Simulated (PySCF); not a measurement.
## Static response to an electric field

Compound: C4H7NO.
Cartesian coordinates in Å at the PBE0-D3(BJ)/def2-SVP level; atoms count from 1:
```
atom  x, y, z in Å
C1    -0.1305    1.5205   -0.5895
C2    -0.3963    0.3160   -0.0553
C3    -1.7622   -0.2524   -0.0648
N4    -2.1005   -1.3811    0.4022
O5     0.4854   -0.5119    0.5331
C6     1.8254   -0.1099    0.6030
H7     0.8621    1.9704   -0.6024
H8    -0.9490    2.0859   -1.0362
H9    -2.5286    0.3893   -0.5285
H10   -1.2677   -1.8407    0.7921
H11    2.3753   -0.9158    1.1046
H12    2.2502    0.0484   -0.4037
H13    1.9357    0.8219    1.1851
```

Level: B3LYP/def2-SVPD (PySCF), static field, nuclei fixed, core orbitals frozen in the response. The polarisability tensor in these axes (au):

```
x    69.47   8.09   1.41
y     8.09  74.07 -12.94
z     1.41 -12.94  50.33
```

Q: Diagonalise the tensor; give its mean and Δα, where Δα² is half the sum of the squared differences of the eigenvalues.

A: Principal values 43.79, 66.79 and 83.28 au; mean 64.62 au = 9.58 Å³ = 10.65 × 10⁻⁴⁰ C²·m²/J; Δα = 34.36 au (53 % of the mean).

Q: What is the dipole moment, and where does it point?

A: (3.18, 1.89, -0.26) D, 3.71 D in size, pointing from the negative to the positive side. Measured along this direction, the outermost atoms are N4 at the negative end and H13 and H12 at the positive end.

Q: How large is μ²/3kT at 500 K beside α?

A: In Gaussian units μ²/3kT = 66.32 Å³ against 9.58 Å³, a ratio of 6.93; the Debye molar polarisation (4π/3)N_A(α + μ²/3kT) is 191.5 cm³/mol, leaving out the vibrational part.

Q: Refractivity n − 1 of an ideal gas of it at 298.15 K and 1 atm, from the electronic α?

A: N = p/kT = 2.4615 × 10¹⁹ cm⁻³, so n − 1 = 2π × N × 9.58 × 10⁻²⁴ cm³ = 1481 × 10⁻⁶ at long wavelengths, for an ideal gas.

Q: Find the Langevin capture rate constant for H3+ (3.023 u) meeting this molecule (85.053 u), k = 2.342 × 10⁻⁹ cm³/s × √(α in Å³ / reduced mass in u).

A: The reduced mass is 2.92 u, so k = 4.24 × 10⁻⁹ cm³/s. The formula leaves out the permanent dipole, which adds to the capture rate.

Q: Directions of the eigenvectors, and the extent of the frame along each?

A: Largest value along (0.46, 0.83, -0.31), where the nuclei span 4.58 Å; middle along (0.87, -0.35, 0.35), 5.29 Å; least along (-0.18, 0.43, 0.89), 1.79 Å. The strongest response doesn't lie along the longest of the three spans.

Q: What are the principal values of the traceless quadrupole moment, Θ = ½Σq(3rr − r²1), about the centre of nuclear charge?

A: -7.36, -1.23, 8.59 D·Å. The values depend on the origin, since the dipole doesn't vanish. The electronic extent ⟨r²⟩ about the same centre is 618 bohr², a root-mean-square distance of 1.94 Å for the 46 electrons.

Isolated species at its PBE0-D3(BJ)/def2-SVP geometry (one conformer only).

Timing: the TDDFT B3LYP/def2-SVPD run behind this (13 atoms in its input) took 18 s of wall time on one thread of AMD EPYC 7B13, with a peak memory of 0.82 GiB. The host was shared, so the time is rough.
